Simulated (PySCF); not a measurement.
# SiHClF (SMILES F[SiH]Cl): UMP2/STO-3G

Aim: the vertical ionisation energy of SiHClF at UMP2/STO-3G, from 2 runs. 

Program for the calculation: PySCF 2.14.0.

4 further runs of the same task are left out: 4 set aside as unsound or not needed.

## 1. Starting point

SiHClF: 4 atoms, total charge 0, spin state doublet. SMILES: `F[SiH]Cl`. The coordinates come from a GFN2-xTB relaxation.

Bond lengths: F1–Si2 1.620 Å, Si2–Cl3 2.009 Å, Si2–H4 1.445 Å. Angles: F1–Si2–Cl3 105.9°, F1–Si2–H4 102.9°, Cl3–Si2–H4 115.7°.

## 2. The energy at UMP2/STO-3G

The input, input.py:

```python
from pyscf import gto, mp

mol = gto.Mole()
mol.atom = 'F -0.992950 -0.342310 1.062500; Si -0.204890 -0.223210 -0.347440; Cl 1.732630 -0.546640 0.075470; H -0.534790 1.112160 -0.790530'
mol.basis = 'sto-3g'
mol.spin = 1
mol.verbose = 4
mol.charge = 0
mol.max_memory = 1860
mol.build()

calc0 = mol.UHF()
calc0.conv_tol = 1e-10
calc0.kernel()
if not calc0.converged:
    calc0 = calc0.newton().run(calc0.mo_coeff, calc0.mo_occ)

pt = mp.MP2(calc0, frozen=11).run()
energy = pt.e_tot
print('Final energy', energy)
```

Run with:

```bash
$ OMP_NUM_THREADS=1 python input.py
```

Log:

```text
PySCF version 2.14.0

[INPUT] num. atoms = 4
[INPUT] num. electrons = 41
[INPUT] charge = 0
[INPUT] spin (= nelec alpha-beta = 2S) = 1
[INPUT] symmetry False subgroup None
[INPUT] Mole.unit = angstrom
[INPUT] Symbol           X                Y                Z      unit          X                Y                Z       unit  Magmom
[INPUT]  1 F     -0.992950000000  -0.342310000000   1.062500000000 AA   -1.876403555387  -0.646872149700   2.007834007350 Bohr   0.0
[INPUT]  2 Si    -0.204890000000  -0.223210000000  -0.347440000000 AA   -0.387185985662  -0.421805768264  -0.656566444719 Bohr   0.0
[INPUT]  3 Cl     1.732630000000  -0.546640000000   0.075470000000 AA    3.274196175205  -1.032999888732   0.142617630621 Bohr   0.0
[INPUT]  4 H     -0.534790000000   1.112160000000  -0.790530000000 AA   -1.010606634156   2.101677806696  -1.493885193252 Bohr   0.0

[... 72 lines left out ...]
converged SCF energy = -838.82137957759  <S^2> = 0.75269527  2S+1 = 2.0026935
[... 1 line left out ...]
******** <class 'pyscf.mp.ump2.UMP2'> ********
nocc = (np.int64(10), np.int64(9)), nmo = (13, 13)
frozen orbitals 11
E(UMP2) = -838.868846515186  E_corr = -0.047466937595658
E(SCS-UMP2) = -838.872210817068  E_corr = -0.0508312394775946
E_corr(same-spin) = -0.00707202188907107
E_corr(oppo-spin) = -0.0403949157065869
Final energy -838.8688465151856
```

Wall time 0.64 s (1 thread of Intel Xeon Platinum 8488C (Sapphire Rapids), shared host); peak memory 0.12 GiB.

## 3. The singlet cation at the same level

The input, job.py:

```python
from pyscf import gto, scf, mp

molecule = gto.M(
    atom='''
F     -1.876404    -0.646872     2.007834
Si    -0.387186    -0.421806    -0.656566
Cl     3.274196    -1.033000     0.142618
H     -1.010607     2.101678    -1.493885
''',
    spin=0,
    charge=1,
    basis='sto-3g',
    verbose=4,
    unit='bohr',
    max_memory=1860,
)

mf = scf.RHF(molecule)
mf.conv_tol = 1e-10
mf.kernel()
if not mf.converged:
    mf = mf.newton().run(mf.mo_coeff, mf.mo_occ)

pt = mp.MP2(mf, frozen=11).run()
e_final = pt.e_tot
print('Final energy', e_final)
```

Run with:

```bash
$ OMP_NUM_THREADS=1 python job.py
```

Log:

```text
PySCF version 2.14.0

[INPUT] num. atoms = 4
[INPUT] num. electrons = 40
[INPUT] charge = 1
[INPUT] spin (= nelec alpha-beta = 2S) = 0
[INPUT] symmetry False subgroup None
[INPUT] Mole.unit = bohr
[INPUT] Symbol           X                Y                Z      unit          X                Y                Z       unit  Magmom
[INPUT]  1 F     -0.992950235279  -0.342309920782   1.062499996110 AA   -1.876404000000  -0.646872000000   2.007834000000 Bohr   0.0
[INPUT]  2 Si    -0.204890007587  -0.223210122629  -0.347439764665 AA   -0.387186000000  -0.421806000000  -0.656566000000 Bohr   0.0
[INPUT]  3 Cl     1.732629907285  -0.546640058880   0.075470195467 AA    3.274196000000  -1.033000000000   0.142618000000 Bohr   0.0
[INPUT]  4 H     -0.534790193596   1.112160102292  -0.790529897735 AA   -1.010607000000   2.101678000000  -1.493885000000 Bohr   0.0

nuclear repulsion = 141.879669529906
number of shells = 14
number of NR pGTOs = 72
number of NR cGTOs = 24
basis = sto-3g
ecp = {}

******** <class 'pyscf.scf.hf.RHF'> ********
method = RHF
initial guess = minao
damping factor = 0
level_shift factor = 0
DIIS = <class 'pyscf.scf.diis.CDIIS'>
diis_start_cycle = 1
diis_space = 8
diis_damp = 0
SCF conv_tol = 1e-10
SCF conv_tol_grad = None
SCF max_cycles = 50
direct_scf = True
direct_scf_tol = 1e-13
Set gradient conv threshold to 1e-05
Initial guess from minao.
init E= -838.385601725804
  HOMO = -0.475196317660928  LUMO = -0.098144952038663  gap/eV = 10.26009
cycle= 1 E= -838.41587948073  delta_E= -0.0303  |g|= 0.506  |ddm|= 2.36
  HOMO = -0.594571560803772  LUMO = -0.308201760387117  gap/eV = 7.79252
cycle= 2 E= -838.536024764612  delta_E= -0.12  |g|= 0.261  |ddm|=  1.4
  HOMO = -0.652939402418525  LUMO = -0.250603618833815  gap/eV = 10.94811
cycle= 3 E= -838.561597124332  delta_E= -0.0256  |g|= 0.0367  |ddm|= 0.405
  HOMO = -0.672149315523399  LUMO = -0.235361221627585  gap/eV = 11.88561
cycle= 4 E= -838.562749489587  delta_E= -0.00115  |g|= 0.0147  |ddm|= 0.095
  HOMO = -0.669119929974533  LUMO = -0.235438063688278  gap/eV = 11.80108
cycle= 5 E= -838.56305037214  delta_E= -0.000301  |g|= 0.00476  |ddm|= 0.0615
  HOMO = -0.668896561591498  LUMO = -0.236113073196999  gap/eV = 11.77664
cycle= 6 E= -838.563091027234  delta_E= -4.07e-05  |g|= 0.00117  |ddm|= 0.0256
  HOMO = -0.668939930555923  LUMO = -0.235805052215221  gap/eV = 11.78620
cycle= 7 E= -838.563093183121  delta_E= -2.16e-06  |g|= 0.000334  |ddm|= 0.00571
  HOMO = -0.668925895297519  LUMO = -0.235862914565965  gap/eV = 11.78424
cycle= 8 E= -838.563093387938  delta_E= -2.05e-07  |g|= 9.45e-05  |ddm|= 0.00192
  HOMO = -0.668922793217873  LUMO = -0.235870758185686  gap/eV = 11.78395
cycle= 9 E= -838.563093402849  delta_E= -1.49e-08  |g|= 2.27e-05  |ddm|= 0.000554
  HOMO = -0.668925604991484  LUMO = -0.235872390266318  gap/eV = 11.78398
cycle= 10 E= -838.563093403589  delta_E= -7.4e-10  |g|= 7.37e-06  |ddm|= 0.000112
  HOMO = -0.668926274450039  LUMO = -0.235872617797606  gap/eV = 11.78399
cycle= 11 E= -838.563093403681  delta_E= -9.21e-11  |g|= 1.81e-06  |ddm|= 4.49e-05
  HOMO = -0.668926345983731  LUMO = -0.235872672049538  gap/eV = 11.78399
Extra cycle  E= -838.563093403686  delta_E= -4.77e-12  |g|= 1.05e-06  |ddm|= 4.99e-06
converged SCF energy = -838.563093403686

******** <class 'pyscf.mp.mp2.RMP2'> ********
nocc = 9, nmo = 13
frozen orbitals 11
E(RMP2) = -838.643887659715  E_corr = -0.0807942560293392
E(SCS-RMP2) = -838.647303682449  E_corr = -0.0842102787629828
E_corr(same-spin) = -0.0147032636217971
E_corr(oppo-spin) = -0.0660909924075421
Final energy -838.6438876597153
```

It took 0.64 s on 1 thread of Intel Xeon Platinum 8488C (Sapphire Rapids), shared host; peak memory 0.12 GiB.

## 4. Results

At UMP2/STO-3G, 11 core orbitals frozen:

```
                                                                  quantity          value
                                              doublet SiHClF: total energy  -838.86885 Eh
                      doublet SiHClF: dipole moment (Hartree–Fock density)         2.86 D
doublet SiHClF: HOMO energy (Hartree–Fock orbitals) (highest over α and β)       -7.46 eV
 doublet SiHClF: LUMO energy (Hartree–Fock orbitals) (lowest over α and β)        4.53 eV
              doublet SiHClF: correlation energy (11 core orbitals frozen)      -47.5 mEh
                         doublet SiHClF: ⟨S²⟩ of the reference determinant          0.753
                                              singlet cation: total energy  -838.64389 Eh
                       singlet cation: HOMO energy (Hartree–Fock orbitals)      -18.20 eV
                       singlet cation: LUMO energy (Hartree–Fock orbitals)       -6.42 eV
                     singlet cation: HOMO–LUMO gap (Hartree–Fock orbitals)       11.78 eV
              singlet cation: correlation energy (11 core orbitals frozen)      -80.8 mEh
                        vertical ionisation energy (to the singlet cation)       6.121 eV
```

What this shows: The vertical ionisation energy comes to 6.12 eV (141 kcal/mol). Only the singlet of the ionised species was computed; a triplet could lie lower. In a minimal basis such a difference can be off by several eV, whatever the method. Mulliken charges (doublet SiHClF) of the mean-field density run from -0.40 on Cl3 to +0.84 on Si2; they depend strongly on the basis.
